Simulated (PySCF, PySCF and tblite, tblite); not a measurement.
**C2H3NO2: a path driven as rotation about a bond, and NMR exchange**

Aim: the barrier and rate of rotation about a bond in C2H3NO2 (`[H]/N=C\OC=O`), and what it does to NMR lines.

Computed with tblite 0.8.0 (tight binding) and PySCF 2.14.0 (DFT, with response routines of our own); each step states its level. Atoms count from 0 throughout.

## Step 1: The molecule as given

8 atoms, charge 0, multiplicity 1; geometry from: force field or distance geometry start.

Bonds of the start (Å): C1–H6 1.11, C1–O2 1.36, C3–H7 1.11, C3–O4 1.20, N0–C1 1.27, N0–H5 1.04, O2–C3 1.36.

## Step 2: GFN2-xTB relaxation, start minimum

What the job is given:

```
{"job": {"xc": "GFN2-xTB", "basis": "xTB", "kind": "relax"}, "charge": 0, "multiplicity": 1}
N     -0.333500    -0.396700     1.137500
C      0.035700    -1.233400     2.017400
O     -0.114900    -2.582900     2.028100
C     -0.765600    -3.138500     0.969000
O     -1.234700    -2.592600     0.003100
H     -0.828300    -0.887800     0.364600
H      0.576100    -0.920700     2.932800
H     -0.802300    -4.229700     1.144400
```

Command:

```console
$ OMP_NUM_THREADS=1 python ens_run.py task.json out
```

This one command runs the whole study; its stages follow in the order run.

The program printed:

```text
step      E/eV     max force
  0    -457.82048    2.289
  1    -457.90002    1.802
  2    -457.92625    0.754
  3    -457.93930    0.447
  4    -457.96124    0.537
  5    -457.98310    0.721
  6    -457.99912    0.534
  7    -458.00736    0.236
  8    -458.01237    0.221
  9    -458.01699    0.304
 10    -458.02040    0.262
 11    -458.02207    0.128
 12    -458.02293    0.102
 13    -458.02335    0.061
 14    -458.02353    0.039
 15    -458.02359    0.016
 16    -458.02361    0.018
 17    -458.02363    0.014
 18    -458.02364    0.011
 19    -458.02365    0.010
 20    -458.02366    0.007
 21    -458.02366    0.007
 22    -458.02366    0.004
 23    -458.02366    0.002
```

The energy fell by 0.203 eV, and the atoms moved 0.12 Å (root mean square).

## Step 3: Relaxed scan, rotation

What the job is given:

```
{"job": {"xc": "GFN2-xTB", "basis": "xTB", "coordinate": [["t", [4, 3, 2, 1], 0.5], ["t", [7, 3, 2, 1], 0.5]], "kind": "drive"}, "charge": 0, "multiplicity": 1}
N     -0.305132    -0.340106     1.190079
C      0.031184    -1.212855     1.997968
O     -0.148219    -2.593153     1.975351
C     -0.773238    -3.215598     0.975380
O     -1.252716    -2.728106    -0.001593
H     -0.799642    -0.643440     0.354374
H      0.561148    -0.951999     2.907966
H     -0.780866    -4.296907     1.197323
```

The program printed:

```text
point  coordinate     E/eV
  0    104.600     -458.00484
  1    119.300     -457.94817
  2    133.900     -457.85389
  3    149.000     -457.74641
  4    164.300     -457.65277
  5    179.800     -457.60646
  6    195.200     -457.61178
  7    210.500     -457.65891
  8    225.500     -457.72428
  9    240.400     -457.78178
 10    255.100     -457.81335
 11    269.800     -457.81366
```

The highest point is number 5, 9.2 kcal/mol above the first.

## Step 4: Nudged elastic band, leg 1

The job, as its differences from that of step 3:

```diff
@@ -1,2 +1,2 @@
-{"job": {"xc": "GFN2-xTB", "basis": "xTB", "coordinate": [["t", [4, 3, 2, 1], 0.5], ["t", [7, 3, 2, 1], 0.5]], "kind": "drive"}, "charge": 0, "multiplicity": 1}
+{"job": {"xc": "GFN2-xTB", "basis": "xTB", "kind": "neb"}, "charge": 0, "multiplicity": 1}
 N     -0.305132    -0.340106     1.190079
```

The program printed:

```text
image   E - E0 / eV
  0       0.0000
  1       0.0491
  2       0.2493
  3       0.4216
  4       0.3182
  5       0.2230
  6       0.2063
```

The highest point is number 3, 9.7 kcal/mol above the first.

## Step 5: Saddle search, leg 1

What the job is given:

```
{"job": {"xc": "GFN2-xTB", "basis": "xTB", "kind": "saddle"}, "charge": 0, "multiplicity": 1}
N     -0.216799     1.644719     0.159926
C      0.507634     0.774041     0.662210
O      0.614856    -0.557966     0.379024
C     -0.201727    -1.226032    -0.480047
O      0.060782    -1.460309    -1.611768
H     -0.839482     1.371618    -0.594991
H      1.196920     1.029467     1.458355
H     -1.122184    -1.575538     0.027290
```

The program printed:

```text
step      E/eV     max force
  0    -457.60206   0.0255
  1    -457.60253   0.0264
  2    -457.60253   0.0000
lowest wavenumbers (cm-1): -202.7 165.0 203.6 573.7 615.3 745.8
```

Point group C1; 1 imaginary mode, 203i cm⁻¹, carried by H7, O4, C3, O2. Steps downhill from it reached both ends.

## Step 6: DFT refinement, start: B3LYP-D3(BJ)/def2-SVP

What the job is given:

```
{"job": {"xc": "B3LYP", "basis": "def2-SVP", "kind": "refine"}, "charge": 0, "multiplicity": 1}
N     -0.305132    -0.340106     1.190079
C      0.031184    -1.212855     1.997968
O     -0.148219    -2.593153     1.975351
C     -0.773238    -3.215598     0.975380
O     -1.252716    -2.728106    -0.001593
H     -0.799642    -0.643440     0.354374
H      0.561148    -0.951999     2.907966
H     -0.780866    -4.296907     1.197323
```

The program printed:

```text
step      E/eV     max force
  0     -7700.60557   1.4340
  1     -7700.65030   0.2058
  2     -7700.65166   0.0278
  3     -7700.65170   0.0075
```

Wall time 12 s (1 thread of AMD EPYC 7B13, shared host); peak memory 0.45 GiB.

The energy fell by 0.046 eV, and the atoms moved 0.03 Å (root mean square).

**DFT refinement, saddle of leg 1: B3LYP-D3(BJ)/def2-SVP**

What the job is given:

```
{"job": {"xc": "B3LYP", "basis": "def2-SVP", "kind": "refine"}, "charge": 0, "multiplicity": 1}
N     -0.216715     1.645020     0.161529
C      0.509262     0.774209     0.661161
O      0.605176    -0.560662     0.389056
C     -0.202537    -1.226342    -0.480108
O      0.083006    -1.468549    -1.604563
H     -0.854762     1.368976    -0.579282
H      1.213296     1.033388     1.443043
H     -1.136726    -1.566040     0.009165
```

The program printed:

```text
step      E/eV     max force
  0     -7700.20047   1.4326
  1     -7700.24093   0.5990
  2     -7700.24420   0.6121
  3     -7700.24710   0.0925
  4     -7700.24747   0.0197
  5     -7700.24518   0.7523
  6     -7700.24721   0.2152
  7     -7700.24758   0.0201
  8     -7700.24761   0.0168
  9     -7700.24762   0.0046
```

Run time: 31 s. Hardware: 1 thread of AMD EPYC 7B13, shared host; peak memory 0.45 GiB.

Relaxing gained 0.047 eV and moved the atoms by 0.10 Å on average (rms).

DFT refinement, end: B3LYP-D3(BJ)/def2-SVP:

What the job is given:

```
{"job": {"xc": "B3LYP", "basis": "def2-SVP", "kind": "refine"}, "charge": 0, "multiplicity": 1}
N     -0.812825    -0.452930     1.780040
C      0.108549    -1.259422     1.972766
O      0.370021    -2.480614     1.400351
C     -0.565552    -3.167628     0.724944
O     -0.326081    -4.164553     0.127553
H     -1.529490    -0.688211     1.099072
H      0.895718    -1.015560     2.677889
H     -1.583676    -2.732839     0.805333
```

The program printed:

```text
step      E/eV     max force
  0     -7700.38978   1.4083
  1     -7700.43351   0.4685
  2     -7700.44105   0.3442
  3     -7700.44147   0.3684
  4     -7700.44691   0.2849
  5     -7700.44867   0.2201
  6     -7700.45013   0.1113
  7     -7700.45062   0.1994
  8     -7700.45087   0.0712
  9     -7700.45095   0.0140
```

Run time: 30 s. Hardware: 1 thread of AMD EPYC 7B13, shared host; peak memory 0.45 GiB.

The energy fell by 0.061 eV, and the atoms moved 0.18 Å (root mean square).

## Step 7: Shieldings, start: PBE0/pcSseg-2

What the job is given:

```
{"job": {"kind": "nmr", "xc": "PBE0", "basis": "pcSseg-2", "pop": false}, "charge": 0, "multiplicity": 1}
N     -0.310373    -0.313598     1.177264
C      0.038144    -1.187202     2.004306
O     -0.147787    -2.577539     1.973229
C     -0.778996    -3.217093     0.964447
O     -1.254823    -2.717472    -0.016135
H     -0.801194    -0.711160     0.371156
H      0.576158    -0.954443     2.932252
H     -0.788611    -4.303655     1.190326
```

The program printed:

```text
coarse grid: 7272 points
cycle   1  E = -282.8403123813  dE =  8.745e-01  |g| = 9.202e-01  |ddm| = 1.968e+00
cycle   2  E = -282.3832342706  dE =  4.571e-01  |g| = 1.791e+00  |ddm| = 1.289e+00
cycle   3  E = -282.9843177829  dE = -6.011e-01  |g| = 3.032e-01  |ddm| = 9.868e-01
cycle   4  E = -282.9999114353  dE = -1.559e-02  |g| = 8.968e-02  |ddm| = 1.660e-01
cycle   5  E = -283.0012075620  dE = -1.296e-03  |g| = 1.851e-02  |ddm| = 3.856e-02
cycle   6  E = -283.0012575737  dE = -5.001e-05  |g| = 9.404e-03  |ddm| = 1.305e-02
cycle   7  E = -283.0012750243  dE = -1.745e-05  |g| = 2.190e-03  |ddm| = 5.219e-03
cycle   8  E = -283.0012759517  dE = -9.274e-07  |g| = 5.205e-04  |ddm| = 1.279e-03
final grid: 71944 points
cycle   9  E = -282.9982752445  dE = -4.580e-05  |g| = 1.057e-02  |ddm| = 2.547e-02
cycle  10  E = -282.9982445049  dE =  3.074e-05  |g| = 1.695e-02  |ddm| = 1.145e-02
cycle  11  E = -282.9982944224  dE = -4.992e-05  |g| = 1.679e-03  |ddm| = 7.409e-03
cycle  12  E = -282.9982949570  dE = -5.345e-07  |g| = 3.998e-04  |ddm| = 9.266e-04
cycle  13  E = -282.9982949812  dE = -2.427e-08  |g| = 1.497e-04  |ddm| = 2.331e-04
cycle  14  E = -282.9982949851  dE = -3.818e-09  |g| = 5.937e-05  |ddm| = 9.762e-05
cycle  15  E = -282.9982949857  dE = -6.135e-10  |g| = 2.148e-05  |ddm| = 3.594e-05
converged SCF energy = -282.9982949857

GIAO shielding tensors (ppm)
atom      isotropic    diamagn.    paramagn.     s11        s22        s33       span
  0 N      -26.217     326.750    -352.968   -205.483    -84.176    211.007    416.490
  1 C       25.755     253.363    -227.608    -88.785     71.275     94.774    183.560
  2 O       33.550     388.905    -355.355   -196.856     95.827    201.680    398.537
  3 C       13.486     246.212    -232.726    -95.328     63.824     71.962    167.290
  4 O     -132.810     403.840    -536.650   -435.851   -248.027    285.449    721.299
  5 H       20.882      34.217     -13.334     17.890     18.995     25.761      7.871
  6 H       24.423      29.610      -5.187     20.039     25.798     27.431      7.392
  7 H       23.009      23.301      -0.292     18.586     23.468     26.972      8.386
```

Run time: 14 s. Hardware: 1 thread of AMD EPYC 7B13, shared host; peak memory 0.89 GiB.

In short: HOMO -8.23 eV, LUMO -1.31 eV; dipole 2.66 D.

## Step 8: Shieldings, saddle of leg 1: PBE0/pcSseg-2

What the job is given:

```
{"job": {"kind": "nmr", "xc": "PBE0", "basis": "pcSseg-2", "pop": false}, "charge": 0, "multiplicity": 1}
N     -0.229042     1.627077     0.120051
C      0.509207     0.774105     0.674804
O      0.659432    -0.564665     0.384568
C     -0.218863    -1.197617    -0.467461
O     -0.027516    -1.326168    -1.633443
H     -0.766597     1.263640    -0.673251
H      1.169535     1.029933     1.512912
H     -1.096157    -1.606305     0.081819
```

The program printed:

```text
coarse grid: 7272 points
cycle   1  E = -282.8176513712  dE =  8.897e-01  |g| = 9.456e-01  |ddm| = 1.965e+00
cycle   2  E = -282.3270801322  dE =  4.906e-01  |g| = 1.858e+00  |ddm| = 1.325e+00
cycle   3  E = -282.9735393807  dE = -6.465e-01  |g| = 2.867e-01  |ddm| = 9.721e-01
cycle   4  E = -282.9872144921  dE = -1.368e-02  |g| = 9.445e-02  |ddm| = 1.641e-01
cycle   5  E = -282.9885910622  dE = -1.377e-03  |g| = 2.656e-02  |ddm| = 4.455e-02
cycle   6  E = -282.9887055612  dE = -1.145e-04  |g| = 1.128e-02  |ddm| = 1.788e-02
cycle   7  E = -282.9887311302  dE = -2.557e-05  |g| = 2.688e-03  |ddm| = 6.398e-03
cycle   8  E = -282.9887325008  dE = -1.371e-06  |g| = 7.691e-04  |ddm| = 1.576e-03
final grid: 71944 points
cycle   9  E = -282.9856203067  dE = -4.162e-05  |g| = 1.099e-02  |ddm| = 2.634e-02
cycle  10  E = -282.9855788510  dE =  4.146e-05  |g| = 1.876e-02  |ddm| = 1.248e-02
cycle  11  E = -282.9856413537  dE = -6.250e-05  |g| = 1.753e-03  |ddm| = 8.303e-03
cycle  12  E = -282.9856419464  dE = -5.927e-07  |g| = 3.802e-04  |ddm| = 9.501e-04
cycle  13  E = -282.9856419678  dE = -2.138e-08  |g| = 1.561e-04  |ddm| = 2.372e-04
cycle  14  E = -282.9856419717  dE = -3.930e-09  |g| = 6.847e-05  |ddm| = 1.032e-04
cycle  15  E = -282.9856419726  dE = -8.466e-10  |g| = 2.063e-05  |ddm| = 3.880e-05
converged SCF energy = -282.9856419726

GIAO shielding tensors (ppm)
atom      isotropic    diamagn.    paramagn.     s11        s22        s33       span
  0 N        4.255     322.470    -318.215   -179.033    -22.826    214.624    393.656
  1 C       26.815     250.279    -223.464    -86.589     78.271     88.763    175.352
  2 O       22.531     396.458    -373.927    -57.898     22.451    103.039    160.936
  3 C       13.578     251.825    -238.247   -102.767     69.415     74.088    176.855
  4 O     -256.190     394.145    -650.335   -632.766   -409.333    273.530    906.297
  5 H       23.945      34.461     -10.515     19.792     24.439     27.606      7.814
  6 H       24.502      28.403      -3.901     21.022     25.551     26.932      5.909
  7 H       22.796      28.969      -6.174     19.361     23.019     26.008      6.646
```

Wall time 17 s (1 thread of AMD EPYC 7B13, shared host); peak memory 0.79 GiB.

This run: HOMO -8.70 eV, LUMO -1.50 eV; dipole 2.17 D.

The fields below are evaluated on a grid from the run's orbitals.

Frontier orbitals at PBE0/pcSseg-2, with the share of their density that lies nearest to each atom:

```tsv
orbital	energy (eV)	lies on
HOMO	-8.70	N0 65 %; H5 10 %; O2 8 %
LUMO	-1.50	C3 42 %; O4 32 %; H7 12 %
```

ELF in a plane through or near 6 of the atoms.

Ten even steps from '0' (0.00) to '9' (1.00):
```
0000000000000000000000000000
0000000000000000000000000000
0000000000000000000000000000
0000000000000000000000000000
0000002320000343100000000000
0000049996003676410000000000
0000389999215898521110000000
0000389999646647644431000000
0000038998228768822542000000
0000001243514556432543100000
0000000246654224424654310000
0000126775674101466666431000
0000368983478700144555420000
0000378998899940002233200000
0000147776789950000000000000
0000012322246620000000000000
0000000000000100000000000000
0000000000000000000000000000
0000000000000000000000000000
0000000000000000000000000000
```
The map spans 9.0 Å across and 8.3 Å up, centred on the molecule. Atoms in the plane (x, y in Å): N0 (-1.4, -0.9), C1 (-1.1, 0.3), O2 (0.1, 0.9), C3 (1.3, 0.2), H5 (-0.5, -1.5), H6 (-1.9, 1.1).

On the surface of density 0.002 e/bohr³ the electrostatic potential runs from -1.54 V near N0 to 1.84 V near H5.

## Step 9: Shieldings, end: PBE0/pcSseg-2

What the job is given:

```
{"job": {"kind": "nmr", "xc": "PBE0", "basis": "pcSseg-2", "pop": false}, "charge": 0, "multiplicity": 1}
N     -0.828422    -0.418684     1.742485
C      0.091276    -1.244713     1.973676
O      0.405548    -2.397479     1.280522
C     -0.582321    -3.178443     0.751130
O     -0.351182    -4.070849     0.000017
H     -1.390527    -0.649970     0.916931
H      0.805249    -1.100477     2.794755
H     -1.592958    -2.901141     1.128433
```

The program printed:

```text
coarse grid: 7272 points
cycle   1  E = -282.8241147778  dE =  8.961e-01  |g| = 9.471e-01  |ddm| = 1.965e+00
cycle   2  E = -282.3007898248  dE =  5.233e-01  |g| = 1.901e+00  |ddm| = 1.438e+00
cycle   3  E = -282.9805781921  dE = -6.798e-01  |g| = 2.877e-01  |ddm| = 1.077e+00
cycle   4  E = -282.9942103494  dE = -1.363e-02  |g| = 9.904e-02  |ddm| = 1.651e-01
cycle   5  E = -282.9957694137  dE = -1.559e-03  |g| = 2.190e-02  |ddm| = 4.397e-02
cycle   6  E = -282.9958433399  dE = -7.393e-05  |g| = 1.081e-02  |ddm| = 1.575e-02
cycle   7  E = -282.9958659964  dE = -2.266e-05  |g| = 2.833e-03  |ddm| = 5.994e-03
cycle   8  E = -282.9958676116  dE = -1.615e-06  |g| = 6.914e-04  |ddm| = 1.733e-03
final grid: 71944 points
cycle   9  E = -282.9929652658  dE = -4.508e-05  |g| = 1.103e-02  |ddm| = 2.793e-02
cycle  10  E = -282.9929247138  dE =  4.055e-05  |g| = 1.863e-02  |ddm| = 1.277e-02
cycle  11  E = -282.9929863410  dE = -6.163e-05  |g| = 1.841e-03  |ddm| = 8.656e-03
cycle  12  E = -282.9929869815  dE = -6.405e-07  |g| = 4.358e-04  |ddm| = 1.005e-03
cycle  13  E = -282.9929870089  dE = -2.738e-08  |g| = 1.792e-04  |ddm| = 2.706e-04
cycle  14  E = -282.9929870143  dE = -5.356e-09  |g| = 7.607e-05  |ddm| = 1.170e-04
cycle  15  E = -282.9929870153  dE = -1.076e-09  |g| = 2.141e-05  |ddm| = 4.293e-05
cycle  16  E = -282.9929870154  dE = -9.254e-11  |g| = 4.132e-06  |ddm| = 1.274e-05
converged SCF energy = -282.9929870154

GIAO shielding tensors (ppm)
atom      isotropic    diamagn.    paramagn.     s11        s22        s33       span
  0 N      -16.767     322.549    -339.316   -225.885    -39.813    215.396    441.282
  1 C       21.998     250.480    -228.482    -95.107     77.807     83.295    178.402
  2 O        0.897     393.483    -392.586   -145.739     11.186    137.243    282.982
  3 C       21.634     249.398    -227.764    -89.780     69.236     85.447    175.227
  4 O     -149.449     390.310    -539.759   -478.369   -268.930    298.952    777.321
  5 H       22.994      35.903     -12.910     17.885     23.953     27.143      9.257
  6 H       24.069      28.144      -4.075     20.395     25.533     26.279      5.884
  7 H       22.863      27.343      -4.480     19.983     23.532     25.074      5.091
```

It took 15 s on 1 thread of AMD EPYC 7B13, shared host; peak memory 0.82 GiB.

In short: HOMO -8.75 eV, LUMO -1.27 eV; dipole 1.52 D.

## Step 10: Barriers, rates and exchange

What the job is given:

```
{"job": {"smiles": "N=COC=O", "charge": 0, "mult": 1, "motion": "rotation", "what": "ester", "atoms": [3, 2], "drives": [{"terms": [["t", [4, 3, 2, 1], 0.5], ["t", [7, 3, 2, 1], 0.5]], "by": 180, "n": 12}], "study": "path", "level": {"kind": "nmr", "xc": "PBE0", "basis": "pcSseg-2"}, "fields": [60, 100, 500], "first": 3, "seed": 534, "refine": {"xc": "B3LYP", "basis": "def2-SVP"}, "kind": "path"}, "charge": 0, "multiplicity": 1}
N     -0.305132    -0.340106     1.190079
C      0.031184    -1.212855     1.997968
O     -0.148219    -2.593153     1.975351
C     -0.773238    -3.215598     0.975380
O     -1.252716    -2.728106    -0.001593
H     -0.799642    -0.643440     0.354374
H      0.561148    -0.951999     2.907966
H     -0.780866    -4.296907     1.197323
```

The program printed:

```text
stationary points (kcal/mol above the start)
  n  kind          group   xTB      DFT    lowest mode
  0  minimum      Cs       0.00     0.00     125.2
  1  saddle       C1       9.71     7.95    -202.7
  2  minimum      C1       4.76     3.39     100.4

GFN2-xTB energies: T/K, barrier G, reaction G (kcal/mol), k forward, k back (1/s)
 150.00     9.12     4.45       0.32   4.89e+05
 200.00     9.16     4.42        822   2.77e+07
 250.00     9.21     4.39   9.33e+04   3.19e+08
 298.15     9.27     4.35   2.01e+06   1.56e+09
 350.00     9.34     4.32   2.15e+07   5.34e+09
 400.00     9.42     4.29   1.18e+08    1.3e+10
 500.00     9.61     4.22   1.31e+09   4.58e+10

B3LYP-D3(BJ)/def2-SVP energies: T/K, barrier G, reaction G (kcal/mol), k forward, k back (1/s)
 150.00     8.73     4.32        1.2   1.19e+06
 200.00     8.76     4.29   2.21e+03   5.41e+07
 250.00     8.81     4.26   2.06e+05   5.44e+08
 298.15     8.87     4.23    3.9e+06   2.44e+09
 350.00     8.95     4.19   3.78e+07   7.82e+09
 400.00     9.03     4.16   1.94e+08   1.82e+10
 500.00     9.22     4.09   1.94e+09   5.98e+10

PBE0/pcSseg-2 + D3(BJ) energies: T/K, barrier G, reaction G (kcal/mol), k forward, k back (1/s)
 150.00     7.36     3.08        117   1.81e+06
 200.00     7.40     3.05   6.86e+04   7.41e+07
 250.00     7.45     3.02   3.21e+06      7e+08
 298.15     7.51     2.99    3.9e+07   3.02e+09
 350.00     7.58     2.95   2.69e+08   9.36e+09
 400.00     7.66     2.92   1.08e+09   2.13e+10
 500.00     7.86     2.85   7.68e+09   6.78e+10
```

Barriers by level (kcal/mol; entropies in cal/(mol K)). Zero-point and thermal terms come from xTB in every row. ΔG‡ leaves symmetry out; the rate counts equivalent paths (a factor of 2); effective ΔG‡, where given, is the barrier that would give that rate by Eyring's equation alone:

```tsv
level	ΔE‡	with zero-point	ΔH‡	ΔS‡	ΔG‡ (298 K)	ΔE of reaction	k at 298 K (1/s)	effective ΔG‡
GFN2-xTB	9.71	9.09	8.82	-1.5	9.27	4.76	2e+06	8.85
B3LYP-D3(BJ)/def2-SVP	9.32	8.70	8.43	-1.5	8.87	4.63	3.9e+06	8.46
PBE0/pcSseg-2 + D3(BJ)	7.95	7.34	7.06	-1.5	7.51	3.39	3.9e+07	7.10
```

Sites that the driver pairs across this motion, and where their lines would merge (no couplings; faster rotations or exchange between molecules can average them sooner):

```tsv
nucleus	sites: shielding (ppm)	proton frequency (MHz)	spread (Hz)	coalescence (K)	lines at 298 K
¹⁷O	O2: 33.5; O2 (end): 0.9	500	2214	not given	–
¹⁷O	O4: -132.8; O4 (end): -149.4	500	1128	not given	–
¹H	H5: 20.88; H5 (end): 22.99	500	1056	not given	–
¹³C	C3: 13.5; C3 (end): 21.6	500	1025	not given	–
¹⁵N	N0: -26.2; N0 (end): -16.8	500	479	not given	–
¹³C	C1: 25.8; C1 (end): 22.0	500	472	not given	–
¹H	H6: 24.42; H6 (end): 24.07	500	177	not given	–
¹H	H7: 23.01; H7 (end): 22.86	500	73	not given	–
```

A dash: the driver gave no coalescence for this row (it judged the minor form too scarce).

Rows that set an atom against itself at the end compare its shielding in the two forms.

Lines of quadrupolar nuclei are broad, so their coalescence could hardly be seen.

## Step 11: Outcome

| quantity | value |
| --- | --- |
| barrier (PBE0/pcSseg-2 + D3(BJ)) | ΔE‡ 8.0, ΔG‡(298 K) 7.5 kcal/mol |
| barrier (GFN2-xTB) | ΔE‡ 9.7 kcal/mol |
| rate at 298 K | 3.9e+07 s⁻¹ |
| end of the path | 3.4 kcal/mol from the start |

What this shows: DFT puts the top 8.0 kcal/mol above the start (xTB: 9.7); the rate from the DFT barrier is 3.9e+07 s⁻¹ at 298 K. An error of 1.4 kcal/mol changes that rate tenfold.
